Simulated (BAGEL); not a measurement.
# HF/6-31G(d) (density fitting with cc-pvqz-jkfit, spherical functions) run of C5H8O (Methyl cyclopropyl ketone)

Aim: the vertical ionisation energy of C5H8O (Methyl cyclopropyl ketone) at HF/6-31G* (density fitting with cc-pvqz-jkfit, spherical functions), from 2 runs. 

Program for the calculation: BAGEL 1.2.2.

2 further runs of the same task are left out: 2 set aside as unsound or not needed. Runs told in other sessions of the task aren't counted.

### 1 The system as given

C5H8O has 14 atoms, charge 0, and is taken as a singlet. As SMILES, `CC(=O)C1CC1`. The shape is that of a PBE0-D4/def2-TZVP optimisation. This is one conformer, not always the lowest.

Bond lengths: C1–C2 1.503 Å, C2–O3 1.210 Å, C2–C4 1.484 Å, C4–C5 1.511 Å, C4–C6 1.511 Å, C5–C6 1.479 Å, C1–H7 1.088 Å, C1–H8 1.094 Å, C1–H9 1.094 Å, C4–H10 1.083 Å, C5–H11 1.082 Å, C5–H12 1.083 Å, C6–H13 1.083 Å, C6–H14 1.082 Å. Some angles: C1–C2–O3 122.1°, C1–C2–C4 116.3°, O3–C2–C4 121.7°, C2–C4–C5 117.1°, C2–C4–C6 117.1°, C5–C4–C6 58.6°, C4–C5–C6 60.7°, C4–C6–C5 60.7°, C2–C1–H7 110.3°, C2–C1–H8 109.9°.

### 2 A single-point energy at HF/6-31G(d) (density fitting with cc-pvqz-jkfit, spherical functions)

Input file input.json:

```json
{ "bagel": [

{
  "title": "molecule",
  "basis": "6-31gs.json",
  "df_basis": "cc-pvqz-jkfit",
  "angstrom": true,
  "geometry": [
    { "atom": "C", "xyz": [    0.348090,   -0.218680,    2.121730 ] },
    { "atom": "C", "xyz": [   -0.044790,   -0.612660,    0.725410 ] },
    { "atom": "O", "xyz": [   -0.435710,   -1.726020,    0.458330 ] },
    { "atom": "C", "xyz": [    0.073060,    0.441780,   -0.312770 ] },
    { "atom": "C", "xyz": [    0.451760,   -0.003860,   -1.705710 ] },
    { "atom": "C", "xyz": [   -0.938930,    0.418870,   -1.434190 ] },
    { "atom": "H", "xyz": [    0.224220,   -1.060430,    2.800250 ] },
    { "atom": "H", "xyz": [   -0.263720,    0.624050,    2.457040 ] },
    { "atom": "H", "xyz": [    1.388110,    0.120650,    2.134190 ] },
    { "atom": "H", "xyz": [    0.431610,    1.409280,    0.017080 ] },
    { "atom": "H", "xyz": [    1.098600,    0.653830,   -2.271830 ] },
    { "atom": "H", "xyz": [    0.635580,   -1.064970,   -1.817890 ] },
    { "atom": "H", "xyz": [   -1.689640,   -0.358180,   -1.363860 ] },
    { "atom": "H", "xyz": [   -1.278270,    1.376320,   -1.807790 ] }
  ]
},
{ "title": "hf" },
{ "title": "print", "file": "orbitals.molden", "orbitals": true }

]}
```

The basis set 6-31G* is read from a file made from the Basis Set Exchange's data (not shown).

Command:

```
$ BAGEL_NUM_THREADS=1 BAGEL input.json > input.out
```

The log of the run:

```text
* using 1 threads per process

  ===============================================================
  ===============================================================

  *** Geometry ***

  { "atom" : "C", "xyz" : [      0.657795,     -0.413245,      4.009489 ] },
  { "atom" : "C", "xyz" : [     -0.084641,     -1.157760,      1.370826 ] },
  { "atom" : "O", "xyz" : [     -0.823373,     -3.261705,      0.866118 ] },
  { "atom" : "C", "xyz" : [      0.138063,      0.834843,     -0.591050 ] },
  { "atom" : "C", "xyz" : [      0.853703,     -0.007294,     -3.223325 ] },
  { "atom" : "C", "xyz" : [     -1.774321,      0.791550,     -2.710226 ] },
  { "atom" : "H", "xyz" : [      0.423714,     -2.003922,      5.291706 ] },
  { "atom" : "H", "xyz" : [     -0.498359,      1.179284,      4.643133 ] },
  { "atom" : "H", "xyz" : [      2.623148,      0.227995,      4.033035 ] },
  { "atom" : "H", "xyz" : [      0.815625,      2.663153,      0.032277 ] },
  { "atom" : "H", "xyz" : [      2.076053,      1.235560,     -4.293137 ] },
  { "atom" : "H", "xyz" : [      1.201072,     -2.012502,     -3.435314 ] },
  { "atom" : "H", "xyz" : [     -3.192957,     -0.676862,     -2.577322 ] },
  { "atom" : "H", "xyz" : [     -2.415580,      2.600868,     -3.416228 ] },

  Number of auxiliary basis functions:     1044

  Since a DF basis is specified, we compute 2- and 3-index integrals:
    o Being stored without compression. Storage requirement is 0.084 GB

  Number of basis functions:      100
  Number of electrons      :       46

    * METHOD: MOLECULE                             1.52

  *** RHF ***

  === Nuclear Repulsion ===
   231.5905956385

      * DIIS with orbital gradients will be used.

  === RHF iteration (6-31gs.json) ===
      0       -268.58080903          0.01755527           0.32
      1       -268.74043038          0.01192769           0.31
      2       -268.82775837          0.00231861           0.31
      3       -268.83226628          0.00074962           0.30
      4       -268.83273429          0.00016895           0.33
      5       -268.83280545          0.00007746           0.31
      6       -268.83281747          0.00003368           0.31
      7       -268.83281959          0.00000805           0.31
      8       -268.83281970          0.00000164           0.31
      9       -268.83281970          0.00000052           0.31
     10       -268.83281970          0.00000025           0.30
     11       -268.83281970          0.00000006           0.31
     12       -268.83281970          0.00000003           0.32
     13       -268.83281970          0.00000001           0.32
     14       -268.83281970          0.00000001           0.33
    * SCF iteration converged.

    * Permanent dipole moment:
           (   -0.369109,    -1.161002,    -0.080800) a.u.

    * METHOD: HF                                   5.29

    * METHOD: PRINT                                0.02

  ===============================================================
```

Run time: 7.2 s. Hardware: 1 thread of Arm Neoverse V2, shared host; peak memory 0.28 GiB.

### 3 The doublet cation, same level

Input file hf.json:

```json
{ "bagel" : [

{
  "title" : "molecule",
  "basis" : "6-31gs.json",
  "df_basis" : "cc-pvqz-jkfit",
  "angstrom" : "true",
  "geometry" : [
    { "atom" : "C", "xyz" : [    0.348090,   -0.218680,    2.121730 ] },
    { "atom" : "C", "xyz" : [   -0.044790,   -0.612660,    0.725410 ] },
    { "atom" : "O", "xyz" : [   -0.435710,   -1.726020,    0.458330 ] },
    { "atom" : "C", "xyz" : [    0.073060,    0.441780,   -0.312770 ] },
    { "atom" : "C", "xyz" : [    0.451760,   -0.003860,   -1.705710 ] },
    { "atom" : "C", "xyz" : [   -0.938930,    0.418870,   -1.434190 ] },
    { "atom" : "H", "xyz" : [    0.224220,   -1.060430,    2.800250 ] },
    { "atom" : "H", "xyz" : [   -0.263720,    0.624050,    2.457040 ] },
    { "atom" : "H", "xyz" : [    1.388110,    0.120650,    2.134190 ] },
    { "atom" : "H", "xyz" : [    0.431610,    1.409280,    0.017080 ] },
    { "atom" : "H", "xyz" : [    1.098600,    0.653830,   -2.271830 ] },
    { "atom" : "H", "xyz" : [    0.635580,   -1.064970,   -1.817890 ] },
    { "atom" : "H", "xyz" : [   -1.689640,   -0.358180,   -1.363860 ] },
    { "atom" : "H", "xyz" : [   -1.278270,    1.376320,   -1.807790 ] }
  ]
},
{ "title" : "uhf", "charge" : 1, "nopen" : 1 },
{ "title" : "print", "file" : "orbitals.molden", "orbitals" : "true" }

]}
```

The basis set 6-31G* is read from a file made from the Basis Set Exchange's data (not shown).

Command:

```
$ BAGEL_NUM_THREADS=1 BAGEL hf.json > hf.out
```

The log of the run:

```text
* using 1 threads per process

  ===============================================================
  ===============================================================

  *** Geometry ***

  { "atom" : "C", "xyz" : [      0.657795,     -0.413245,      4.009489 ] },
  { "atom" : "C", "xyz" : [     -0.084641,     -1.157760,      1.370826 ] },
  { "atom" : "O", "xyz" : [     -0.823373,     -3.261705,      0.866118 ] },
  { "atom" : "C", "xyz" : [      0.138063,      0.834843,     -0.591050 ] },
  { "atom" : "C", "xyz" : [      0.853703,     -0.007294,     -3.223325 ] },
  { "atom" : "C", "xyz" : [     -1.774321,      0.791550,     -2.710226 ] },
  { "atom" : "H", "xyz" : [      0.423714,     -2.003922,      5.291706 ] },
  { "atom" : "H", "xyz" : [     -0.498359,      1.179284,      4.643133 ] },
  { "atom" : "H", "xyz" : [      2.623148,      0.227995,      4.033035 ] },
  { "atom" : "H", "xyz" : [      0.815625,      2.663153,      0.032277 ] },
  { "atom" : "H", "xyz" : [      2.076053,      1.235560,     -4.293137 ] },
  { "atom" : "H", "xyz" : [      1.201072,     -2.012502,     -3.435314 ] },
  { "atom" : "H", "xyz" : [     -3.192957,     -0.676862,     -2.577322 ] },
  { "atom" : "H", "xyz" : [     -2.415580,      2.600868,     -3.416228 ] },

  Number of auxiliary basis functions:     1044

  Since a DF basis is specified, we compute 2- and 3-index integrals:
    o Being stored without compression. Storage requirement is 0.084 GB

  Number of basis functions:      100
  Number of electrons      :       46

    * METHOD: MOLECULE                             1.51

  *** Open-shell HF ***

  === Nuclear Repulsion ===
   231.5905956385

      * DIIS with orbital gradients will be used.

  === UHF iteration (6-31gs.json) ===
      0       -268.23036170          0.03405913           0.61
      1       -268.31768600          0.03284351           0.60
      2       -268.34190237          0.02897612           0.63
      3       -268.49375077          0.00358889           0.62
      4       -268.50699835          0.00294452           0.60
      5       -268.51833325          0.00264636           0.61
      6       -268.53332878          0.00181215           0.59
      7       -268.53330028          0.00113457           0.63
      8       -268.53453466          0.00018376           0.60
      9       -268.53454727          0.00019473           0.60
     10       -268.53457177          0.00002692           0.60
     11       -268.53457342          0.00001071           0.60
     12       -268.53457416          0.00000488           0.60
     13       -268.53457439          0.00000251           0.63
     14       -268.53457446          0.00000136           0.60
     15       -268.53457448          0.00000082           0.60
     16       -268.53457449          0.00000042           0.60
     17       -268.53457449          0.00000024           0.61
     18       -268.53457449          0.00000012           0.60
     19       -268.53457449          0.00000004           0.61
     20       -268.53457449          0.00000002           0.60
     21       -268.53457449          0.00000001           0.60
     22       -268.53457449          0.00000001           0.63
    * SCF iteration converged.

    * S^2 (UHF) is 0.7689

    * Permanent dipole moment:
           (   -0.255674,    -0.333611,    -0.788565) a.u.

    * METHOD: UHF                                 14.56

    * METHOD: PRINT                                0.02

  ===============================================================
```

Wall time 17 s (1 thread of Arm Neoverse V2, shared host); peak memory 0.28 GiB.

### 4 Results

At HF/6-31G* (density fitting with cc-pvqz-jkfit, spherical functions):

```
                                          quantity          value
                       singlet C5H8O: total energy  -268.83282 Eh
                      singlet C5H8O: dipole moment         3.10 D
                        singlet C5H8O: HOMO energy      -10.95 eV
                        singlet C5H8O: LUMO energy        4.41 eV
                      singlet C5H8O: HOMO–LUMO gap       15.35 eV
                      doublet cation: total energy  -268.53457 Eh
                              doublet cation: ⟨S²⟩          0.769
vertical ionisation energy (to the doublet cation)       8.116 eV
```

What this shows: The vertical ionisation energy comes to 8.12 eV (187 kcal/mol). −ε(HOMO) before ionisation, 10.95 eV, is 2.83 eV above this ionisation energy.
